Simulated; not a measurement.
**[C3H7]+ (SMILES C[CH+]C) at 6 levels**

We compute a comparison of 6 runs (BHLYP/cc-pVDZ, CAM-B3LYP/cc-pVDZ, HSE06/cc-pVDZ, PBE0/cc-pVDZ, revPBE/cc-pVDZ, RPA@PBE/cc-pVDZ) of [C3H7]+. 

Program for the calculation: unnamed code.

### Step 1. The molecule

The species is [C3H7]+ (10 atoms), meant as a singlet with charge +1. As SMILES, `C[CH+]C`. The C3–H8 distance was set to 1.423 Å, away from the relaxed value.

Bond lengths: C1–C2 1.428 Å, C2–C3 1.428 Å, C1–H4 1.119 Å, C1–H5 1.095 Å, C1–H6 1.088 Å, C2–H7 1.093 Å, C3–H9 1.088 Å, C3–H10 1.119 Å. Some angles: C1–C2–C3 125.9°, C1–C2–H7 117.1°, C3–C2–H7 117.1°, C2–C1–H4 100.7°, C2–C1–H5 113.3°, C2–C1–H6 115.7°, C2–C3–H9 115.7°, C2–C3–H10 100.8°, H4–C1–H5 102.4°, H4–C1–H6 108.1°. A long bond or contact: C3–H8 1.423 Å.

### Step 2. A single-point energy at BHLYP/cc-pVDZ (run 1)

Contents of job.yaml:

```yaml
basis:
  gaussian:
    orbitals: cc-pVDZ
crystal:
  periodic: [false, false, false]
  atoms:
    - symbol: C
      position_ang: [-0.886542, 1.191814, -0.425414]
    - symbol: C
      position_ang: [0.103158, 0.163714, -0.383414]
    - symbol: C
      position_ang: [0.625858, -0.446586, 0.796686]
    - symbol: H
      position_ang: [-1.776642, 0.610114, -0.773614]
    - symbol: H
      position_ang: [-0.736642, 1.903914, -1.243214]
    - symbol: H
      position_ang: [-1.134742, 1.647714, 0.530986]
    - symbol: H
      position_ang: [0.495758, -0.188186, -1.340614]
    - symbol: H
      position_ang: [0.930700, -1.826500, 0.627300]
    - symbol: H
      position_ang: [0.104058, -0.209586, 1.721686]
    - symbol: H
      position_ang: [1.641958, 0.019314, 0.841386]
total_charge: 1
hamiltonian:
  xc: {name: BHLYP}
accuracy: high
output: {orbitals: {seedname: orbitals}}
```

Started as:

```bash
$ dft run job.yaml --threads 1 --pin off --max-ram 2610MiB --events-out events.jsonl --progress --plain --runs-dir runs
```

The program printed:

```text
Warning: RAYON_NUM_THREADS=1 ignored (pool sized by the plan → 1); use --threads N
Functional definition: BHLYP
  name "BHLYP"
  parameter a = 0.5
  exchange = (1 - a)*b88_x + a*exact_x
  correlation = lyp_c
1900 factors; integrals over basis functions are off by at most 3.4e-9 eV
mean field evaluation 1: about -3206.3949 eV, gradient 5.2e1 eV
mean field evaluation 2: about -3208.8775 eV, gradient 4.2e1 eV
mean field evaluation 4: about -3213.4612 eV, gradient 1.4e0 eV
mean field evaluation 8: about -3213.4626 eV, gradient 8.8e-3 eV
mean field evaluation 16: about -3213.4626 eV, gradient 3.3e-6 eV
mean field -3213.46255155 eV, -118.0925706065 hartree, gradient 6.3e-8 eV, S^2 0.000000; 0 other end points of the search recorded, 0 dependent functions left out
reference -3213.46257705 eV, -118.0925715435 hartree; 12, 12 occupied and 65, 65 virtual orbitals, 1900 factors
Total energy: -3213.46257705 eV, -118.0925715435 hartree
```

Run time: 4.8 s. Hardware: 1 thread of Arm Neoverse V1, shared host; peak memory 0.21 GiB.

### Step 3. A single-point energy at CAM-B3LYP/cc-pVDZ (run 2)

Edit job.yaml of step 2 so:

```diff
@@ -1,4 +1 @@
-basis:
-  gaussian:
-    orbitals: cc-pVDZ
 crystal:
@@ -26,5 +23,8 @@
       position_ang: [1.641958, 0.019314, 0.841386]
+basis:
+  gaussian:
+    orbitals: cc-pVDZ
 total_charge: 1
 hamiltonian:
-  xc: {name: BHLYP}
+  xc: {name: CAM-B3LYP}
 accuracy: high
```

Started as:

```bash
$ dft run job.yaml --threads 1 --pin off --max-ram 2610MiB --events-out events.jsonl --progress --plain --runs-dir runs
```

The program printed:

```text
Warning: RAYON_NUM_THREADS=1 ignored (pool sized by the plan → 1); use --threads N
Functional definition: CAM-B3LYP
  name "CAM-B3LYP"
  parameter alpha = 0.19
  parameter beta = 0.46
  parameter omega = 0.33/bohr
  parameter ac = 0.81
  exchange = (1 - alpha - beta)*b88_x + beta*b88_x_sr(omega) + alpha*exact_x + beta*exact_x_lr(omega)
  correlation = (1 - ac)*vwn5_c + ac*lyp_c
1900 factors; integrals over basis functions are off by at most 3.4e-9 eV
393 factors; integrals over basis functions are off by at most 1.9e-9 eV
mean field evaluation 1: about -3205.8580 eV, gradient 5.5e1 eV
mean field evaluation 2: about -3207.9996 eV, gradient 4.6e1 eV
mean field evaluation 4: about -3213.4330 eV, gradient 1.4e0 eV
mean field evaluation 8: about -3213.4330 eV, gradient 9.2e-3 eV
mean field evaluation 16: about -3213.4330 eV, gradient 4.6e-6 eV
mean field -3213.43303518 eV, -118.0914858997 hartree, gradient 4.1e-8 eV, S^2 0.000000; 0 other end points of the search recorded, 0 dependent functions left out
reference -3213.43305302 eV, -118.0914865555 hartree; 12, 12 occupied and 65, 65 virtual orbitals, 1900 factors
Total energy: -3213.43305302 eV, -118.0914865555 hartree
```

Wall time 5.4 s (1 thread of Arm Neoverse V1, shared host); peak memory 0.23 GiB.

Runs 3 to 4 aren't shown in full; the table further down has their settings and results.

### Step 4. A single-point energy at revPBE/cc-pVDZ (run 5)

Contents of run.yaml:

```yaml
crystal:
  periodic: [false, false, false]
  atoms:
    - {symbol: C, position_ang: [-0.886542, 1.191814, -0.425414]}
    - {symbol: C, position_ang: [0.103158, 0.163714, -0.383414]}
    - {symbol: C, position_ang: [0.625858, -0.446586, 0.796686]}
    - {symbol: H, position_ang: [-1.776642, 0.610114, -0.773614]}
    - {symbol: H, position_ang: [-0.736642, 1.903914, -1.243214]}
    - {symbol: H, position_ang: [-1.134742, 1.647714, 0.530986]}
    - {symbol: H, position_ang: [0.495758, -0.188186, -1.340614]}
    - {symbol: H, position_ang: [0.930700, -1.826500, 0.627300]}
    - {symbol: H, position_ang: [0.104058, -0.209586, 1.721686]}
    - {symbol: H, position_ang: [1.641958, 0.019314, 0.841386]}
basis:
  gaussian: {orbitals: cc-pVDZ}
total_charge: 1
magnetization: {spin_polarized: false}
hamiltonian: {xc: {name: revPBE}}
accuracy: high
output: {orbitals: {seedname: orbitals}}
```

Started as:

```bash
$ dft run run.yaml --threads 1 --pin off --max-ram 2610MiB --events-out events.jsonl --progress --plain --runs-dir runs
```

The program printed:

```text
Warning: RAYON_NUM_THREADS=1 ignored (pool sized by the plan → 1); use --threads N
Functional definition: revPBE
  name "revPBE"
  parameter kappa = 1.245
  parameter beta = 0.06672455060314922
  exchange = pbe_x(kappa = kappa, mu = beta*pi^2/3)
  correlation = pbe_c(beta = beta)
1900 factors; integrals over basis functions are off by at most 3.4e-9 eV
mean field evaluation 1: about -3200.0964 eV, gradient 7.5e1 eV
mean field evaluation 2: about -3184.2124 eV, gradient 1.0e2 eV
mean field evaluation 4: about -3214.6694 eV, gradient 9.2e0 eV
mean field evaluation 8: about -3214.8744 eV, gradient 1.8e-1 eV
mean field evaluation 16: about -3214.8744 eV, gradient 1.4e-6 eV
mean field -3214.87444089 eV, -118.1444565824 hartree, gradient 8.1e-9 eV, S^2 0.000000; 0 other end points of the search recorded, 0 dependent functions left out
reference -3214.87444478 eV, -118.1444567254 hartree; 12, 12 occupied and 65, 65 virtual orbitals, 1900 factors
Total energy: -3214.87444478 eV, -118.1444567254 hartree
```

Run time: 4.5 s. Hardware: 1 thread of Arm Neoverse V1, shared host; peak memory 0.2 GiB.

### Step 5. The energy at RPA@PBE/cc-pVDZ (run 6)

Contents of job.yaml:

```yaml
crystal:
  periodic: [false, false, false]
  atoms:
    - {symbol: C, position_ang: [-0.886542, 1.191814, -0.425414]}
    - {symbol: C, position_ang: [0.103158, 0.163714, -0.383414]}
    - {symbol: C, position_ang: [0.625858, -0.446586, 0.796686]}
    - {symbol: H, position_ang: [-1.776642, 0.610114, -0.773614]}
    - {symbol: H, position_ang: [-0.736642, 1.903914, -1.243214]}
    - {symbol: H, position_ang: [-1.134742, 1.647714, 0.530986]}
    - {symbol: H, position_ang: [0.495758, -0.188186, -1.340614]}
    - {symbol: H, position_ang: [0.930700, -1.826500, 0.627300]}
    - {symbol: H, position_ang: [0.104058, -0.209586, 1.721686]}
    - {symbol: H, position_ang: [1.641958, 0.019314, 0.841386]}
basis:
  gaussian: {orbitals: cc-pVDZ}
total_charge: 1
hamiltonian: {xc: {name: PBE}}
correlation: {method: rpa, frozen_orbitals: {C: 1, H: 0}}
accuracy: high
```

Started as:

```bash
$ dft run job.yaml --threads 1 --pin off --max-ram 2610MiB --events-out events.jsonl --progress --plain --runs-dir runs
```

The program printed:

```text
Warning: RAYON_NUM_THREADS=1 ignored (pool sized by the plan → 1); use --threads N
Functional definition: PBE
  name "PBE"
  parameter kappa = 0.804
[... 3 set-up lines as earlier in the session ...]
1900 factors; integrals over basis functions are off by at most 3.4e-9 eV
mean field evaluation 1: about -3195.4966 eV, gradient 7.6e1 eV
mean field evaluation 2: about -3195.4820 eV, gradient 7.6e1 eV
mean field evaluation 4: about -3210.5892 eV, gradient 1.2e1 eV
mean field evaluation 8: about -3211.0174 eV, gradient 3.6e-1 eV
mean field evaluation 16: about -3211.0178 eV, gradient 1.0e-5 eV
mean field -3211.01780126 eV, -118.0027276902 hartree, gradient 2.4e-8 eV, S^2 0.000000; 0 other end points of the search recorded, 0 dependent functions left out
3 core orbitals not correlated: weight in the atoms' cores, before any rotation towards them, 1.000 or more for the frozen orbitals, at most 0.000 for the correlated occupied ones
reference -3192.41197474 eV, -117.3189761773 hartree; 9, 9 occupied and 65, 65 virtual orbitals, 1900 factors
Total energy: -3211.82164256 eV, -118.0322683131 hartree
```

It took 8.1 s on 1 thread of Arm Neoverse V1, shared host; peak memory 0.28 GiB.

### Step 6. All runs side by side

| run | level | frozen core orbitals | energy (Eh) | HOMO energy (eV) | LUMO energy (eV) | HOMO–LUMO gap (eV) | wall time |
| --- | --- | --- | --- | --- | --- | --- | --- |
| 1 | BHLYP/cc-pVDZ | – | -118.092572 | -17.11 | -7.91 | 9.20 | 4.8 s |
| 2 | CAM-B3LYP/cc-pVDZ | – | -118.091487 | -17.26 | -7.90 | 9.36 | 5.4 s |
| 3 | HSE06/cc-pVDZ | – | -118.016490 | -15.48 | -9.51 | 5.96 | 5.1 s |
| 4 | PBE0/cc-pVDZ | – | -118.023844 | -15.88 | -9.13 | 6.76 | 4.8 s |
| 5 | revPBE/cc-pVDZ | – | -118.144457 | -14.54 | -10.11 | 4.43 | 4.5 s |
| 6 | RPA@PBE/cc-pVDZ | 3 | -118.032268 | – | – | – | 8.1 s |

### Step 7. Summary of results

```
                               quantity          value
                    run 6: total energy  -118.03227 Eh
run 6: RPA correlation energy (valence)     -713.3 mEh
```

What this shows: Over runs 1, 2, 3, 4, 5 the HOMO–LUMO gap runs from 4.43 eV (revPBE/cc-pVDZ) to 9.36 eV (CAM-B3LYP/cc-pVDZ). Totals of different functionals can't be ranked against each other. All runs together took 33 s, the longest 8.1 s.
